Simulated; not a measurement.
System: Ti, charge 0, triplet.

Wanted: first ionisation energy (Ti+ (quartet) against Ti (triplet)), in eV. Open shells are spin-unrestricted; no spin-orbit coupling. The -DK rows use spin-free X2C, correlate 3s3p of the metal (1s2s2p frozen) and give its partners the cc-pVXZ-DK valence sets. CBS(X,Y): correlation extrapolated as X^-3, Hartree-Fock from the larger set. A bracket is a step between two methods taken in the basis named. Functionals run without relativity, which enters their misses. Double hybrids freeze cores in their MP2 part. Open-shell metal atoms are single determinants of the lowest configuration found, not pure terms.

Measured: 6.83 eV (NIST values in pymatgen's periodic table), between the lowest fine-structure levels.

### Question
What does PBE/def2-TZVPD give here, and how do the other levels compare?

### Answer
PBE gives 6.29 eV, 0.54 eV below it. Errors of the others: r2SCAN/def2-TZVPD -0.78; B3LYP/def2-TZVPD -0.26; PBE0/def2-TZVPD -0.61; wB97M-V/def2-TZVPD -0.41; B2PLYP/def2-TZVPD -0.22; CCSD(T)/CBS(cc-pwCVTZ-DK,cc-pwCVQZ-DK) -0.02; CCSD(T)/CBS(cc-pwCVTZ-DK,cc-pwCVQZ-DK) + [CCSDT(Q) - CCSD(T)]/cc-pwCVTZ-DK 0.00 eV. Nearer than PBE: B3LYP/def2-TZVPD, wB97M-V/def2-TZVPD, B2PLYP/def2-TZVPD, CCSD(T)/CBS(cc-pwCVTZ-DK,cc-pwCVQZ-DK), CCSD(T)/CBS(cc-pwCVTZ-DK,cc-pwCVQZ-DK) + [CCSDT(Q) - CCSD(T)]/cc-pwCVTZ-DK.
